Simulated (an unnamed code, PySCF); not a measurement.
System: C2H, net charge 0, doublet state. It need not be the lowest isomer of its formula. 
Coordinates optimised at B3LYP-D3(BJ)/def2-TZVP (unnamed code):
```
C
C 1 1.2000
H 1 1.0642 2 180.00
```
Charge 0, spin multiplicity 2.
Markedly spin-contaminated UHF reference, which strains HF, MP2 and, less, CCSD(T): [C][CH]. High T1 diagnostic, so coupled cluster is less sure: [C][CH].

Wanted: enthalpy of formation at 298 K (from the atomisation energy, B3LYP-D3(BJ)/def2-TZVP harmonic zero-point and thermal terms from PySCF, and the atoms' enthalpies of formation in the G2/97 table; no spin-orbit terms, and no core term in the frozen-core levels), in kJ/mol. Correlated levels leave the core frozen unless marked. UHF or UKS for open shells. No spin-orbit coupling. Non-relativistic. The coupled-cluster limit lacks core correlation, which all-electron functionals hold. CBS(X,Y): correlation extrapolated as X^-3; Hartree-Fock from the larger set.

```json
[
 {"level": "HF/6-31G", "program": "unnamed code", "enthalpy of formation at 298 K (kJ/mol)": "963.0"},
 {"level": "RI-HF/aug-cc-pVQZ", "program": "unnamed code", "enthalpy of formation at 298 K (kJ/mol)": "903.3"},
 {"level": "SVWN5/def2-TZVPD", "program": "unnamed code", "enthalpy of formation at 298 K (kJ/mol)": "388.6"},
 {"level": "PBE-D4/def2-TZVPD", "program": "unnamed code + dftd4", "enthalpy of formation at 298 K (kJ/mol)": "520.6"}
]
```

What does CCSD(T)/CBS(def2-TZVPPD,def2-QZVPPD) (unnamed code) give?

579.3 kJ/mol, so PBE-D4/def2-TZVPD differs from it by -58.7 kJ/mol.
